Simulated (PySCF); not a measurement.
## N–H bond dissociation enthalpy (kJ/mol), weakest such bond computed

Energies: ωB97X-D3(BJ)/def2-TZVP (PySCF, density fitting, integration grid level 2) on PBE0-D3(BJ)/def2-SVP structures. Enthalpies at 298.15 K use unscaled PBE0-D3(BJ)/def2-SVP harmonic frequencies.

| molecule | value | site or products |
| --- | --- | --- |
| nitroxyl, `N=O` (HNO) | 187 | `[N]=O` + H• |
| hydroxylamine, `NO` (H3NO) | 340 | `[NH]O` + H• |
| `NC1C=C1` (C3H5N) | 389 | `[NH]C1C=C1` + H• |
| methylamine, `CN` (CH5N) | 404 | `C[NH]` + H• |

Gas phase, one low conformer a species, no spin-orbit coupling; the best conformer of a species may have been missed, which can turn small differences round.

---

Level of theory: M06-2X/def2-TZVP single points in PySCF, grid level 3; every species was optimised with PBE0-D3(BJ)/def2-SVP. Enthalpies at 298.15 K use unscaled PBE0-D3(BJ)/def2-SVP harmonic frequencies.

Problem. Rank by N–Si bond dissociation enthalpy (kJ/mol), weakest such bond computed, lowest first.
A. `CN(C)[SiH3]` (C2H9NSi)
B. `[SiH3]N([SiH3])[SiH3]` (H9NSi3)
C. `N[SiH3]` (H5NSi)
D. `C=N[SiH2]Cl` (CH4ClNSi)

Solution. D (352), A (377), C (431), B (458).

Sites or products: `CN(C)[SiH3]` (C2H9NSi): `C[N]C` + SiH3•; `[SiH3]N([SiH3])[SiH3]` (H9NSi3): SiH3• + `[SiH3][N][SiH3]`; `N[SiH3]` (H5NSi): NH2• + SiH3•; `C=N[SiH2]Cl` (CH4ClNSi): `C=[N]` + `[SiH2]Cl`.

---

## O–Si bond dissociation enthalpy (kJ/mol), weakest such bond computed

Level of theory: M06-2X/def2-TZVP single points in PySCF, grid level 3; every species was optimised with PBE0-D3(BJ)/def2-SVP. Enthalpies at 298.15 K use unscaled GFN2-xTB harmonic frequencies. These were taken at the GFN2-xTB minima.

```
                             molecule  value      site or products
                CO[SiH2]OC (C2H8O2Si)    492       C[O] + CO[SiH2]
           CO[Si](C)(C)Cl (C3H9ClOSi)    493     C[O] + C[Si](C)Cl
dimethylsilanol, C[SiH](C)O (C2H8OSi)    537         C[SiH]C + OH•
          C[SiH2]O[SiH2]C (C2H10OSi2)    550  C[SiH2] + C[SiH2][O]
```

Gas phase, one low conformer a species, no spin-orbit coupling; the best conformer of a species may have been missed, which can turn small differences round.

Cost: 12 timed runs behind this (inputs of 3 to 15 atoms) needed 8.6 s to 20 min of wall time each (median 7.4 min), on one thread of various AMD EPYC, Arm Neoverse and Intel Xeon processors. The hosts were shared with other jobs, which can slow a run.
